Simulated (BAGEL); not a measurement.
# C2H8N+ (SMILES C[NH2+]C): PBE0/def2-SVP (density fitting with qzvpp-jkfit)

What is the energy change on altering one bond length of C2H8N+ at PBE0/def2-SVP (density fitting with qzvpp-jkfit)? 

The calculation is run with BAGEL 1.2.2.

6 further runs of the same task are left out: 5 that didn't finish, 1 set aside as unsound or not needed. Runs told in other sessions of the task aren't counted.

## Step 1: Starting point

C2H8N+ has 11 atoms, charge +1, and is taken as a singlet. As SMILES, `C[NH2+]C`. The shape is that of a PBE0-D4/def2-TZVP optimisation.

Bond lengths: C1–N2 1.490 Å, N2–C3 1.491 Å, C1–H4 1.088 Å, C1–H5 1.088 Å, C1–H6 1.088 Å, N2–H7 1.022 Å, N2–H8 1.022 Å, C3–H9 1.088 Å, C3–H10 1.088 Å, C3–H11 1.088 Å. Some angles: C1–N2–C3 114.0°, C1–N2–H7 109.2°, C1–N2–H8 109.2°, C3–N2–H7 109.2°, C3–N2–H8 109.2°, N2–C1–H4 109.1°, N2–C1–H5 108.5°, N2–C1–H6 108.5°, N2–C3–H9 109.1°, N2–C3–H10 108.5°.

## Step 2: A single-point energy at PBE0/def2-SVP (density fitting with qzvpp-jkfit)

File calc.json:

```json
{ "bagel" : [

{
  "title" : "molecule",
  "basis" : "svp",
  "df_basis" : "qzvpp-jkfit",
  "angstrom" : "true",
  "geometry" : [
    { "atom" : "C", "xyz" : [   -0.830200,    0.405800,   -0.871900 ] },
    { "atom" : "N", "xyz" : [   -0.352800,   -0.315000,    0.342200 ] },
    { "atom" : "C", "xyz" : [    1.106300,   -0.159300,    0.604100 ] },
    { "atom" : "H", "xyz" : [   -1.899900,    0.240400,   -0.986300 ] },
    { "atom" : "H", "xyz" : [   -0.294300,    0.019500,   -1.736500 ] },
    { "atom" : "H", "xyz" : [   -0.623900,    1.467000,   -0.747600 ] },
    { "atom" : "H", "xyz" : [   -0.876800,    0.013700,    1.155600 ] },
    { "atom" : "H", "xyz" : [   -0.573400,   -1.308600,    0.251100 ] },
    { "atom" : "H", "xyz" : [    1.367900,   -0.715400,    1.502500 ] },
    { "atom" : "H", "xyz" : [    1.322400,    0.898600,    0.739100 ] },
    { "atom" : "H", "xyz" : [    1.654600,   -0.546600,   -0.252300 ] }
  ]
},
{ "title" : "ks", "xc_func" : "pbe0", "charge" : 1 },
{ "title" : "print", "file" : "orbitals.molden", "orbitals" : "true" }

]}
```

Command:

```bash
BAGEL_NUM_THREADS=1 BAGEL calc.json > calc.out
```

The program printed:

```text
* using 1 threads per process

  ===============================================================
  ===============================================================

  *** Geometry ***

  { "atom" : "C", "xyz" : [     -1.568851,      0.766851,     -1.647652 ] },
  { "atom" : "N", "xyz" : [     -0.666695,     -0.595264,      0.646664 ] },
  { "atom" : "C", "xyz" : [      2.090604,     -0.301033,      1.141584 ] },
  { "atom" : "H", "xyz" : [     -3.590291,      0.454290,     -1.863837 ] },
  { "atom" : "H", "xyz" : [     -0.556146,      0.036850,     -3.281509 ] },
  { "atom" : "H", "xyz" : [     -1.179000,      2.772228,     -1.412759 ] },
  { "atom" : "H", "xyz" : [     -1.656912,      0.025889,      2.183768 ] },
  { "atom" : "H", "xyz" : [     -1.083569,     -2.472896,      0.474510 ] },
  { "atom" : "H", "xyz" : [      2.584956,     -1.351910,      2.839314 ] },
  { "atom" : "H", "xyz" : [      2.498974,      1.698108,      1.396697 ] },
  { "atom" : "H", "xyz" : [      3.126741,     -1.032924,     -0.476778 ] },

  Number of auxiliary basis functions:      371

  Since a DF basis is specified, we compute 2- and 3-index integrals:
    o Being stored without compression. Storage requirement is 0.020 GB

  Number of basis functions:       82
  Number of electrons      :       27

    * METHOD: MOLECULE                             0.22

  *** Kohn-Sham DFT ***

    * Removing 21044 points whose weight is below 1.00e-10
    * Grid points: 142922

  === Nuclear Repulsion ===
    91.4359375347

       - DIIS with orbital gradients will be used.

  === KS iteration (pbe0 / svp) ===
      0       -111.50415650          0.14545218           0.35
      1       -114.44951502          0.13772451           0.33
      2       -116.54819891          0.19372506           0.34
      3       -133.32370697          0.06824496           0.34
      4       -134.60716729          0.04411080           0.34
      5       -135.02064660          0.02659872           0.34
      6       -135.23880692          0.00895257           0.34
      7       -135.26619733          0.00107707           0.34
      8       -135.26659899          0.00007853           0.34
      9       -135.26660111          0.00001575           0.33
     10       -135.26660118          0.00000276           0.33
     11       -135.26660119          0.00000075           0.33
     12       -135.26660119          0.00000007           0.33
     13       -135.26660119          0.00000005           0.33
     14       -135.26660119          0.00000001           0.33
     15       -135.26660119          0.00000001           0.35
    * SCF iteration converged.

    * Permanent dipole moment:
           (    0.375456,     0.335264,    -0.364265) a.u.

    * METHOD: KS                                   6.19

    * METHOD: PRINT                                0.17

  ===============================================================
```

Wall time 6.9 s (1 thread of AMD EPYC 9B14 (Zen 4), shared host); peak memory 0.51 GiB.

## Step 3: The distorted shape

File input.json:

```json
{ "bagel": [

{
  "title": "molecule",
  "basis": "svp",
  "df_basis": "qzvpp-jkfit",
  "angstrom": true,
  "geometry": [
    { "atom": "C", "xyz": [   -1.268861,    0.715655,   -0.186746 ] },
    { "atom": "N", "xyz": [   -0.791461,   -0.005145,    1.027354 ] },
    { "atom": "C", "xyz": [    0.667639,    0.150555,    1.289254 ] },
    { "atom": "H", "xyz": [   -2.338561,    0.550255,   -0.301146 ] },
    { "atom": "H", "xyz": [   -0.732961,    0.329355,   -1.051346 ] },
    { "atom": "H", "xyz": [   -1.062561,    1.776855,   -0.062446 ] },
    { "atom": "H", "xyz": [   -1.315461,    0.323555,    1.840754 ] },
    { "atom": "H", "xyz": [   -1.012061,   -0.998745,    0.936254 ] },
    { "atom": "H", "xyz": [    0.929239,   -0.405545,    2.187654 ] },
    { "atom": "H", "xyz": [    0.883739,    1.208455,    1.424254 ] },
    { "atom": "H", "xyz": [    1.654600,   -0.546600,   -0.252300 ] }
  ]
},
{
  "title": "ks",
  "xc_func": "pbe0",
  "charge": 1
},
{
  "title": "print",
  "file": "orbitals.molden",
  "orbitals": true
}

]}
```

Command:

```bash
BAGEL_NUM_THREADS=1 BAGEL input.json > input.out
```

The program printed:

```text
* using 1 threads per process

  ===============================================================
  ===============================================================

  *** Geometry ***

  { "atom" : "C", "xyz" : [     -2.397800,      1.352392,     -0.352899 ] },
  { "atom" : "N", "xyz" : [     -1.495645,     -0.009723,      1.941418 ] },
  { "atom" : "C", "xyz" : [      1.261655,      0.284508,      2.436337 ] },
  { "atom" : "H", "xyz" : [     -4.419240,      1.039831,     -0.569083 ] },
  { "atom" : "H", "xyz" : [     -1.385096,      0.622391,     -1.986756 ] },
  { "atom" : "H", "xyz" : [     -2.007949,      3.357769,     -0.118006 ] },
  { "atom" : "H", "xyz" : [     -2.485861,      0.611430,      3.478521 ] },
  { "atom" : "H", "xyz" : [     -1.912518,     -1.887355,      1.769264 ] },
  { "atom" : "H", "xyz" : [      1.756007,     -0.766369,      4.134067 ] },
  { "atom" : "H", "xyz" : [      1.670025,      2.283649,      2.691450 ] },
  { "atom" : "H", "xyz" : [      3.126741,     -1.032924,     -0.476778 ] },

  Number of auxiliary basis functions:      371

  Since a DF basis is specified, we compute 2- and 3-index integrals:
    o Being stored without compression. Storage requirement is 0.020 GB

  Number of basis functions:       82
  Number of electrons      :       27

    * METHOD: MOLECULE                             0.13

  *** Kohn-Sham DFT ***

    * Removing 20086 points whose weight is below 1.00e-10
    * Grid points: 143880

  === Nuclear Repulsion ===
    89.2254471576

       - DIIS with orbital gradients will be used.

  === KS iteration (pbe0 / svp) ===
      0       -111.42243931          0.14357241           0.35
      1       -113.58064339          0.13038120           0.34
      2       -115.56082782          0.19400946           0.34
      3       -132.05499957          0.08042352           0.34
      4       -133.98463553          0.05511459           0.33
      5       -134.59216727          0.03671526           0.34
      6       -135.05704288          0.01425453           0.34
      7       -135.11065330          0.00685723           0.34
      8       -135.13223017          0.00161207           0.34
      9       -135.13317002          0.00013498           0.34
     10       -135.13317810          0.00004464           0.34
     11       -135.13317887          0.00000628           0.34
     12       -135.13317889          0.00000213           0.34
     13       -135.13317889          0.00000060           0.34
     14       -135.13317889          0.00000025           0.34
     15       -135.13317889          0.00000009           0.33
     16       -135.13317889          0.00000001           0.34
     17       -135.13317889          0.00000001           0.34
    * SCF iteration converged.

    * Permanent dipole moment:
           (    0.385075,     0.341414,    -0.362166) a.u.

    * METHOD: KS                                   6.89

    * METHOD: PRINT                                0.02

  ===============================================================
```

It took 7.2 s on 1 thread of AMD EPYC 9B14 (Zen 4), shared host; peak memory 0.51 GiB.

## Step 4: Results

At PBE0/def2-SVP (density fitting with qzvpp-jkfit):

```
                                                          quantity          value
                                         first shape: total energy  -135.26660 Eh
                                          first shape: HOMO energy      -16.71 eV
                                          first shape: LUMO energy       -4.49 eV
                                        first shape: HOMO–LUMO gap       12.23 eV
                                     distorted shape: total energy  -135.13318 Eh
                                      distorted shape: HOMO energy      -13.86 eV
                                      distorted shape: LUMO energy       -7.15 eV
                                    distorted shape: HOMO–LUMO gap        6.71 eV
energy change with the C3–H11 bond stretched from 1.088 to 1.959 Å       3.631 eV
```

What this shows: With the C3–H11 bond stretched from 1.088 to 1.959 Å the energy rises by 3.63 eV (350 kJ/mol). The first shape isn't relaxed at this level, so the change isn't measured from a minimum.
